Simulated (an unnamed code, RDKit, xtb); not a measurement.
System: ethanol, C2H6O (charge 0, singlet). SMILES: CCO

Atoms: C1, C2, O3, H4, H5, H6, H7, H8, H9. Bonds: C1-C2, C1-H7, C1-H8, C1-H9, C2-O3, C2-H5, C2-H6, O3-H4.

Optimised bond lengths (Å) and angles (degrees) at several levels: GFN-FF with xtb; UFF with RDKit; HF/def2-TZVP with the unnamed code; SVWN5/def2-TZVP with the unnamed code; B3LYP-D3(BJ)/def2-TZVP with the unnamed code; PBE0/def2-TZVP with the unnamed code; wB97X-V/def2-TZVP with the unnamed code.

| coordinate | GFN-FF | UFF | HF/def2-TZVP | SVWN5/def2-TZVP | B3LYP-D3(BJ)/def2-TZVP | PBE0/def2-TZVP | wB97X-V/def2-TZVP |
|---|---|---|---|---|---|---|---|
| C1-C2 | 1.515 | 1.521 | 1.512 | 1.496 | 1.513 | … | 1.514 |
| C1-H7 | 1.092 | 1.110 | 1.085 | 1.101 | 1.092 | … | 1.094 |
| C1-H8 | 1.090 | 1.111 | 1.084 | 1.101 | 1.091 | … | 1.093 |
| C2-O3 | 1.415 | 1.400 | 1.403 | 1.409 | 1.427 | … | 1.423 |
| C2-H5 | 1.099 | 1.113 | 1.088 | 1.111 | 1.097 | … | 1.099 |
| O3-H4 | 0.985 | 0.992 | 0.941 | 0.972 | 0.962 | … | 0.961 |
| C2-C1-H7 | 112.3 | 109.7 | 110.3 | 111.0 | 110.4 | … | 110.5 |
| C2-C1-H8 | 110.6 | 110.0 | 110.5 | 110.4 | 110.5 | … | 110.3 |

Problem. What belongs in the gaps?

Solution. 
- C1-C2, PBE0/def2-TZVP: 1.507
- C1-H7, PBE0/def2-TZVP: 1.092
- C1-H8, PBE0/def2-TZVP: 1.092
- C2-O3, PBE0/def2-TZVP: 1.415
- C2-H5, PBE0/def2-TZVP: 1.099
- O3-H4, PBE0/def2-TZVP: 0.960
- C2-C1-H7, PBE0/def2-TZVP: 110.5
- C2-C1-H8, PBE0/def2-TZVP: 110.5
